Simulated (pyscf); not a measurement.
# Elimination: HO–Ga(OH)–OH (SMILES [OH][Ga]([OH])[OH]) → O=Ga–OH (SMILES [O]=[Ga][OH]) + H₂O (SMILES O)

Gas phase, singlet surface, charge 0. Bonds broken: O1–H5, Ga2–O3. Bonds formed: O3–H5. Structures and frequencies: ωB97X-D3(BJ)/def2-SVP in PySCF. Correlated levels are frozen-core, on RHF or UHF. ΔMP2 is the change of the MP2 total energy from the triple- to the quadruple-zeta basis.

Transition state (Å):

```xyz
7

O      1.4377     0.2281    -1.3599
Ga     0.1091    -0.1446    -0.3708
O      1.0869     1.2771     0.7700
O     -1.3840    -0.8150     0.2637
H      1.6020     1.0934    -0.1882
H      0.7873     2.1950     0.8077
H     -1.5369    -0.6225     1.1964
```

One imaginary mode, 629i cm⁻¹; descent along it reached the two sides named, in the forms told below.

```csv
bond,change,reactant side (Å),saddle,product side
O1–H5,breaks,0.962,1.466,1.877
Ga2–O3,breaks,1.782,2.068,2.198
O3–H5,forms,3.1,1.103,1.000
```

Electronic energies relative to the reactant's lowest minimum found (kcal/mol):

```csv
level,barrier,reaction energy,reverse barrier
ωB97X-D3(BJ)/def2-TZVP,54.0,+70.1,-16.0
PBE/def2-TZVP,43.7,+58.4,-14.7
r²SCAN/def2-TZVP,49.0,+66.0,-17.1
B3LYP-D3(BJ)/def2-TZVP,50.4,+64.2,-13.7
PBE0-D3(BJ)/def2-TZVP,50.7,+67.5,-16.8
M06-2X/def2-TZVP,56.1,+75.5,-19.4
ωB97M-D3(BJ)/def2-TZVP,52.7,+67.8,-15.1
HF/def2-TZVP,70.2,+80.5,-10.3
MP2/def2-QZVPP,51.3,+63.5,-12.2
CCSD/def2-TZVPP,56.9,+70.4,-13.5
CCSD(T)/def2-TZVPP,53.3,+67.1,-13.7
CCSD(T)/def2-TZVPP + ΔMP2(QZVPP),53.6,+66.4,-12.9
```

With CCSD(T)/def2-TZVPP + ΔMP2(QZVPP) energies and thermal terms (ideal gas, 1 atm, RRHO with modes under 100 cm⁻¹ raised to 100, one conformer, R ln 2 for chiral ones without a mode under 150 cm⁻¹), in kcal/mol:

```
T (K)   ΔH‡   ΔG‡     ΔH     ΔG
-----  ----  ----  -----  -----
298    51.3  50.8  +65.0  +54.5
600    50.5  50.6  +64.2  +44.2
900    49.9  50.8  +63.0  +34.5
1200   49.4  51.2  +61.8  +25.2
```

On the product side the descent ends in an adduct with a Ga–O contact, 17.5 kcal/mol under the separated species and 1.5 kcal/mol under the saddle at ωB97X-D3(BJ)/def2-TZVP. At every level in the table the saddle lies under the separated products, which points to a path from their complex (located at ωB97X-D3(BJ) alone), and parting the products costs more than the saddle. What is counted as broken (Ga–O) persists as a longer contact in the product adduct; parting that adduct is a step of its own. One saddle was located; it need not be the lowest between these sides. The CCSD(T) − MP2 part came from the unnamed code, without density fitting, on the same reference. The frozen core leaves the outer d or s,p core shells of the metals and heavy elements correlated in the MP2 and CC values, and def2-TZVPP describes them poorly, which can shift differences by a few kcal/mol. Elements up to Kr have no core potential and no relativistic terms here.
